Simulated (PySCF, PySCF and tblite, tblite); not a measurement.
# C₅H₉N: a scan of pyramidal angle, part 2 of 4

PySCF and tblite. Atoms count from 0. The steps go on from the part before.

## 8. Shieldings, coordinate held at 25.6: BHandHLYP/STO-3G in cyclohexane

What the job is given:

```
{"job": {"kind": "nmr", "xc": "BHandHLYP", "basis": "STO-3G", "solvent": "cyclohexane", "every": 1, "pop": false}, "charge": 0, "multiplicity": 1}
N      2.302273     0.333595     0.039784
C      0.892707     0.473169     0.155853
C      0.015452    -0.708926     0.508437
C     -1.420757    -0.241746     0.698992
C     -1.402538     0.344564    -0.729576
C      0.029647    -0.145989    -0.897103
H      2.824809     0.491887     0.886754
H      2.615254    -0.470122    -0.480203
H      0.621570     1.448231     0.549094
H      0.419104    -1.639141     0.876019
H     -1.572943     0.475845     1.506162
H     -2.129152    -1.059706     0.814188
H     -2.109754    -0.139280    -1.399422
H     -1.527565     1.425222    -0.799588
H      0.436939    -0.562551    -1.804229
```

The log of the run:

```text
coarse grid: 12072 points
cycle   1  E = -247.3756644630  dE =  1.391e+00  |g| = 2.924e-01  |ddm| = 4.921e+00
cycle   2  E = -247.4018260612  dE = -2.616e-02  |g| = 1.247e-01  |ddm| = 5.846e-01
cycle   3  E = -247.4065483741  dE = -4.722e-03  |g| = 1.758e-02  |ddm| = 1.838e-01
cycle   4  E = -247.4066583014  dE = -1.099e-04  |g| = 4.564e-03  |ddm| = 3.417e-02
cycle   5  E = -247.4066653068  dE = -7.005e-06  |g| = 6.068e-04  |ddm| = 7.484e-03
final grid: 115384 points
cycle   6  E = -247.4023682943  dE = -4.785e-06  |g| = 1.415e-03  |ddm| = 7.777e-03
cycle   7  E = -247.4023688557  dE = -5.615e-07  |g| = 6.289e-04  |ddm| = 3.020e-03
cycle   8  E = -247.4023689848  dE = -1.291e-07  |g| = 6.151e-05  |ddm| = 9.152e-04
cycle   9  E = -247.4023689860  dE = -1.209e-09  |g| = 1.499e-05  |ddm| = 1.020e-04
cycle  10  E = -247.4023689861  dE = -9.157e-11  |g| = 3.741e-06  |ddm| = 3.349e-05
converged SCF energy = -247.4023689861

GIAO shielding tensors (ppm)
atom      isotropic    diamagn.    paramagn.     s11        s22        s33       span
  0 N      296.311     308.205     -11.894    263.374    304.496    321.062     57.688
  1 C      198.223     252.081     -53.858    170.051    184.257    240.359     70.308
  2 C      215.891     254.284     -38.393    192.845    200.499    254.328     61.483
  3 C      208.743     248.239     -39.495    198.278    206.031    221.921     23.643
  4 C      208.496     248.171     -39.675    198.319    205.525    221.644     23.325
  5 C      214.818     254.102     -39.283    191.668    201.302    251.485     59.817
  6 H       32.916      29.989       2.926     23.944     29.558     45.245     21.301
  7 H       33.677      30.866       2.811     24.094     31.965     44.973     20.879
  8 H       31.533      33.641      -2.108     23.982     31.476     39.141     15.159
  9 H       32.497      32.881      -0.384     26.080     29.784     41.627     15.547
 10 H       32.094      31.803       0.291     27.317     28.479     40.485     13.168
 11 H       31.624      31.069       0.555     27.199     27.624     40.048     12.849
 12 H       31.594      30.969       0.625     27.136     27.521     40.124     12.988
 13 H       31.988      31.678       0.310     27.102     28.472     40.390     13.288
 14 H       32.314      32.745      -0.432     25.638     29.864     41.440     15.801
```

It took 3 s on 1 thread of Arm Neoverse V2, shared host; peak memory 0.43 GiB.

Key values: HOMO -5.08 eV, LUMO 8.94 eV; dipole 1.13 D.

The input is unsound on purpose (minimal basis), so these values are not to be used.

## 9. Shieldings, coordinate held at -25.6: BHandHLYP/STO-3G in cyclohexane

What the job is given:

```
{"job": {"kind": "nmr", "xc": "BHandHLYP", "basis": "STO-3G", "solvent": "cyclohexane", "every": 1, "pop": false}, "charge": 0, "multiplicity": 1}
N      2.296228     0.215543     0.321469
C      0.890696     0.423449     0.282163
C     -0.004419    -0.758292     0.482169
C     -1.441986    -0.289897     0.666010
C     -1.379206     0.396919    -0.715826
C      0.055940    -0.086436    -0.873194
H      2.853271     0.937661    -0.107035
H      2.601918    -0.716126     0.091535
H      0.617084     1.372805     0.733131
H      0.373913    -1.718741     0.793546
H     -1.610166     0.367347     1.519499
H     -2.158150    -1.107986     0.701336
H     -2.064501    -0.037552    -1.440757
H     -1.504306     1.480457    -0.712938
H      0.493361    -0.440370    -1.793499
```

The log of the run:

```text
coarse grid: 12072 points
cycle   1  E = -247.3753925341  dE =  1.389e+00  |g| = 2.924e-01  |ddm| = 4.921e+00
cycle   2  E = -247.4015570360  dE = -2.616e-02  |g| = 1.247e-01  |ddm| = 5.846e-01
cycle   3  E = -247.4062810146  dE = -4.724e-03  |g| = 1.759e-02  |ddm| = 1.838e-01
cycle   4  E = -247.4063909776  dE = -1.100e-04  |g| = 4.582e-03  |ddm| = 3.419e-02
cycle   5  E = -247.4063980296  dE = -7.052e-06  |g| = 6.098e-04  |ddm| = 7.503e-03
final grid: 115384 points
cycle   6  E = -247.4024178059  dE = -4.846e-06  |g| = 1.475e-03  |ddm| = 7.853e-03
cycle   7  E = -247.4024183963  dE = -5.904e-07  |g| = 6.986e-04  |ddm| = 3.179e-03
cycle   8  E = -247.4024185522  dE = -1.559e-07  |g| = 8.459e-05  |ddm| = 1.015e-03
cycle   9  E = -247.4024185545  dE = -2.290e-09  |g| = 1.568e-05  |ddm| = 1.326e-04
cycle  10  E = -247.4024185546  dE = -1.111e-10  |g| = 4.018e-06  |ddm| = 3.780e-05
converged SCF energy = -247.4024185546

GIAO shielding tensors (ppm)
atom      isotropic    diamagn.    paramagn.     s11        s22        s33       span
  0 N      296.264     308.200     -11.937    263.290    304.513    320.988     57.698
  1 C      198.304     252.086     -53.782    169.937    184.578    240.397     70.460
  2 C      214.770     254.021     -39.251    191.631    201.218    251.461     59.830
  3 C      208.584     248.136     -39.553    198.337    205.685    221.729     23.392
  4 C      208.711     248.270     -39.559    198.287    205.969    221.879     23.592
  5 C      215.828     254.346     -38.518    192.681    200.564    254.239     61.558
  6 H       32.921      29.982       2.938     23.951     29.563     45.248     21.298
  7 H       33.675      30.867       2.807     24.094     31.967     44.964     20.870
  8 H       31.526      33.608      -2.082     23.983     31.446     39.150     15.167
  9 H       32.327      32.769      -0.442     25.625     29.893     41.463     15.838
 10 H       31.988      31.625       0.363     27.123     28.410     40.431     13.308
 11 H       31.575      30.989       0.586     27.144     27.511     40.071     12.927
 12 H       31.634      31.063       0.571     27.200     27.617     40.085     12.885
 13 H       32.089      31.819       0.270     27.313     28.509     40.446     13.133
 14 H       32.479      32.875      -0.396     26.074     29.771     41.590     15.516
```

It took 3 s on 1 thread of Arm Neoverse V2, shared host; peak memory 0.43 GiB.

In short: HOMO -5.08 eV, LUMO 8.93 eV; dipole 1.13 D.

The input is unsound on purpose (minimal basis), so these values are not to be used.

## 10. Shieldings, coordinate held at 35: BHandHLYP/STO-3G in cyclohexane

What the job is given:

```
{"job": {"kind": "nmr", "xc": "BHandHLYP", "basis": "STO-3G", "solvent": "cyclohexane", "every": 1, "pop": false}, "charge": 0, "multiplicity": 1}
N      2.317654     0.369788     0.011490
C      0.895936     0.494214     0.138867
C      0.037466    -0.696299     0.493591
C     -1.400519    -0.241923     0.702517
C     -1.406763     0.341231    -0.727332
C      0.029993    -0.129759    -0.910021
H      2.763619     0.419760     0.922188
H      2.560809    -0.519741    -0.410957
H      0.620153     1.466408     0.534958
H      0.453985    -1.622155     0.859378
H     -1.545914     0.476564     1.509902
H     -2.101665    -1.063802     0.830488
H     -2.112044    -0.157036    -1.388566
H     -1.549539     1.419306    -0.798807
H      0.435658    -0.535869    -1.822366
```

The log of the run:

```text
coarse grid: 12072 points
cycle   1  E = -247.3808195484  dE =  1.370e+00  |g| = 2.871e-01  |ddm| = 4.910e+00
cycle   2  E = -247.4063526707  dE = -2.553e-02  |g| = 1.269e-01  |ddm| = 5.744e-01
cycle   3  E = -247.4112400970  dE = -4.887e-03  |g| = 1.847e-02  |ddm| = 1.868e-01
cycle   4  E = -247.4113612619  dE = -1.212e-04  |g| = 4.923e-03  |ddm| = 3.540e-02
cycle   5  E = -247.4113693766  dE = -8.115e-06  |g| = 7.559e-04  |ddm| = 8.207e-03
final grid: 115384 points
cycle   6  E = -247.4069760709  dE = -4.919e-06  |g| = 1.464e-03  |ddm| = 7.964e-03
cycle   7  E = -247.4069766651  dE = -5.943e-07  |g| = 6.765e-04  |ddm| = 3.167e-03
cycle   8  E = -247.4069768133  dE = -1.481e-07  |g| = 7.816e-05  |ddm| = 9.886e-04
cycle   9  E = -247.4069768152  dE = -1.954e-09  |g| = 1.693e-05  |ddm| = 1.272e-04
cycle  10  E = -247.4069768154  dE = -1.309e-10  |g| = 4.020e-06  |ddm| = 4.445e-05
converged SCF energy = -247.4069768154

GIAO shielding tensors (ppm)
atom      isotropic    diamagn.    paramagn.     s11        s22        s33       span
  0 N      289.141     306.949     -17.808    264.692    295.741    306.989     42.297
  1 C      198.015     252.514     -54.498    170.042    183.423    240.581     70.538
  2 C      215.453     254.371     -38.917    192.334    200.228    253.798     61.464
  3 C      208.743     248.263     -39.520    198.371    205.866    221.993     23.621
  4 C      208.490     248.218     -39.728    198.129    205.734    221.607     23.478
  5 C      214.650     254.199     -39.549    191.538    201.206    251.205     59.668
  6 H       32.674      29.941       2.732     24.315     29.480     44.225     19.909
  7 H       33.594      30.946       2.648     24.537     32.244     44.001     19.464
  8 H       31.553      33.701      -2.148     24.117     31.427     39.115     14.998
  9 H       32.534      33.030      -0.496     26.181     29.809     41.611     15.431
 10 H       32.078      31.872       0.205     27.293     28.485     40.454     13.161
 11 H       31.622      31.117       0.505     27.190     27.621     40.056     12.866
 12 H       31.570      30.981       0.589     27.119     27.501     40.090     12.971
 13 H       31.971      31.655       0.317     27.086     28.417     40.411     13.325
 14 H       32.253      32.666      -0.413     25.605     29.764     41.390     15.785
```

Run time: 3 s. Hardware: 1 thread of Arm Neoverse V2, shared host; peak memory 0.43 GiB.

Key values: HOMO -5.42 eV, LUMO 8.85 eV; dipole 1.48 D.

The input is unsound on purpose (minimal basis), so these values are not to be used.

## 11. Shieldings, coordinate held at 12.9: BHandHLYP/STO-3G in cyclohexane

What the job is given:

```
{"job": {"kind": "nmr", "xc": "BHandHLYP", "basis": "STO-3G", "solvent": "cyclohexane", "every": 1, "pop": false}, "charge": 0, "multiplicity": 1}
N      2.292547     0.188744     0.093192
C      0.896021     0.414127     0.189441
C      0.000936    -0.760104     0.438134
C     -1.426339    -0.285258     0.676041
C     -1.414642     0.397379    -0.708962
C      0.008978    -0.096858    -0.923636
H      2.916441     0.967080     0.142544
H      2.659339    -0.715168     0.313558
H      0.635848     1.366930     0.645375
H      0.387455    -1.722523     0.735124
H     -1.559867     0.375567     1.533426
H     -2.143206    -1.101207     0.741068
H     -2.134341    -0.032234    -1.402539
H     -1.530367     1.481868    -0.703357
H      0.411408    -0.457046    -1.854993
```

The log of the run:

```text
coarse grid: 12072 points
cycle   1  E = -247.3665268521  dE =  1.411e+00  |g| = 3.044e-01  |ddm| = 4.932e+00
cycle   2  E = -247.3938699541  dE = -2.734e-02  |g| = 1.289e-01  |ddm| = 6.031e-01
cycle   3  E = -247.3988680729  dE = -4.998e-03  |g| = 1.622e-02  |ddm| = 1.846e-01
cycle   4  E = -247.3989602346  dE = -9.216e-05  |g| = 4.659e-03  |ddm| = 3.136e-02
cycle   5  E = -247.3989672603  dE = -7.026e-06  |g| = 5.000e-04  |ddm| = 6.975e-03
final grid: 115384 points
cycle   6  E = -247.3950939829  dE = -4.747e-06  |g| = 1.420e-03  |ddm| = 7.735e-03
cycle   7  E = -247.3950945492  dE = -5.663e-07  |g| = 6.188e-04  |ddm| = 3.024e-03
cycle   8  E = -247.3950946759  dE = -1.268e-07  |g| = 5.327e-05  |ddm| = 9.126e-04
cycle   9  E = -247.3950946768  dE = -9.008e-10  |g| = 1.181e-05  |ddm| = 8.583e-05
converged SCF energy = -247.3950946768

GIAO shielding tensors (ppm)
atom      isotropic    diamagn.    paramagn.     s11        s22        s33       span
  0 N      305.964     310.566      -4.602    260.797    321.629    335.467     74.670
  1 C      197.894     251.923     -54.029    169.725    184.674    239.283     69.558
  2 C      214.452     253.931     -39.480    190.783    200.477    252.095     61.311
  3 C      208.652     248.126     -39.474    198.610    205.509    221.838     23.228
  4 C      208.573     248.204     -39.631    198.074    205.962    221.683     23.609
  5 C      215.124     254.064     -38.940    191.790    199.837    253.746     61.956
  6 H       33.105      30.208       2.898     23.429     29.386     46.500     23.071
  7 H       33.645      30.845       2.800     23.423     31.485     46.027     22.604
  8 H       31.607      33.833      -2.225     24.091     31.741     38.989     14.898
  9 H       32.487      32.941      -0.454     25.869     30.014     41.578     15.708
 10 H       32.083      31.749       0.334     27.307     28.541     40.401     13.095
 11 H       31.594      31.002       0.593     27.165     27.556     40.062     12.898
 12 H       31.614      30.925       0.689     27.117     27.573     40.153     13.036
 13 H       32.090      31.747       0.343     27.276     28.569     40.424     13.148
 14 H       32.129      32.330      -0.201     25.478     29.616     41.293     15.815
```

Run time: 2.9 s. Hardware: 1 thread of Arm Neoverse V2, shared host; peak memory 0.43 GiB.

Key values: HOMO -4.78 eV, LUMO 9.02 eV; dipole 0.79 D.

The input is unsound on purpose (minimal basis), so these values are not to be used.

## 12. Shieldings, coordinate held at -13.3: BHandHLYP/STO-3G in cyclohexane

What the job is given:

```
{"job": {"kind": "nmr", "xc": "BHandHLYP", "basis": "STO-3G", "solvent": "cyclohexane", "every": 1, "pop": false}, "charge": 0, "multiplicity": 1}
N      2.288970     0.207881     0.250535
C      0.891475     0.420055     0.248021
C     -0.003477    -0.758161     0.464436
C     -1.437111    -0.288002     0.670793
C     -1.396785     0.396576    -0.712915
C      0.034653    -0.089111    -0.894302
H      2.896092     0.955623    -0.020119
H      2.640243    -0.725841     0.174507
H      0.622456     1.371234     0.699098
H      0.376525    -1.720185     0.768788
H     -1.591639     0.370977     1.525526
H     -2.154204    -1.104607     0.720346
H     -2.096032    -0.037082    -1.425051
H     -1.520116     1.480523    -0.708941
H      0.456036    -0.448689    -1.819209
```

The log of the run:

```text
coarse grid: 12072 points
cycle   1  E = -247.3687144141  dE =  1.411e+00  |g| = 3.006e-01  |ddm| = 4.932e+00
cycle   2  E = -247.3956189132  dE = -2.690e-02  |g| = 1.264e-01  |ddm| = 5.976e-01
cycle   3  E = -247.4004412050  dE = -4.822e-03  |g| = 1.662e-02  |ddm| = 1.837e-01
cycle   4  E = -247.4005383528  dE = -9.715e-05  |g| = 4.384e-03  |ddm| = 3.184e-02
cycle   5  E = -247.4005447646  dE = -6.412e-06  |g| = 4.402e-04  |ddm| = 6.860e-03
final grid: 115384 points
cycle   6  E = -247.3967224898  dE = -4.703e-06  |g| = 1.411e-03  |ddm| = 7.678e-03
cycle   7  E = -247.3967230458  dE = -5.560e-07  |g| = 6.264e-04  |ddm| = 2.998e-03
cycle   8  E = -247.3967231739  dE = -1.281e-07  |g| = 6.101e-05  |ddm| = 9.131e-04
cycle   9  E = -247.3967231751  dE = -1.208e-09  |g| = 1.449e-05  |ddm| = 9.974e-05
cycle  10  E = -247.3967231752  dE = -8.697e-11  |g| = 3.797e-06  |ddm| = 3.101e-05
converged SCF energy = -247.3967231752

GIAO shielding tensors (ppm)
atom      isotropic    diamagn.    paramagn.     s11        s22        s33       span
  0 N      304.285     310.046      -5.761    262.051    316.002    334.802     72.751
  1 C      198.172     251.798     -53.626    169.485    185.256    239.776     70.291
  2 C      214.912     253.934     -39.022    191.656    201.221    251.860     60.204
  3 C      208.652     248.090     -39.438    198.548    205.567    221.841     23.293
  4 C      208.683     248.238     -39.554    198.234    205.992    221.824     23.590
  5 C      215.970     254.260     -38.290    192.685    200.509    254.714     62.029
  6 H       33.120      30.134       2.986     23.618     29.444     46.296     22.679
  7 H       33.750      30.904       2.846     23.687     31.618     45.943     22.256
  8 H       31.526      33.630      -2.103     23.929     31.536     39.113     15.184
  9 H       32.402      32.855      -0.453     25.693     29.990     41.521     15.828
 10 H       32.026      31.662       0.364     27.179     28.461     40.437     13.258
 11 H       31.593      30.991       0.603     27.165     27.530     40.085     12.920
 12 H       31.639      31.006       0.633     27.192     27.613     40.112     12.921
 13 H       32.098      31.779       0.320     27.316     28.531     40.448     13.132
 14 H       32.394      32.684      -0.291     25.910     29.737     41.533     15.623
```

Wall time 3.1 s (1 thread of Arm Neoverse V2, shared host); peak memory 0.43 GiB.

Key values: HOMO -4.83 eV, LUMO 9.02 eV; dipole 0.74 D.

The input is unsound on purpose (minimal basis), so these values are not to be used.

(Continued in part 3 of 4.)
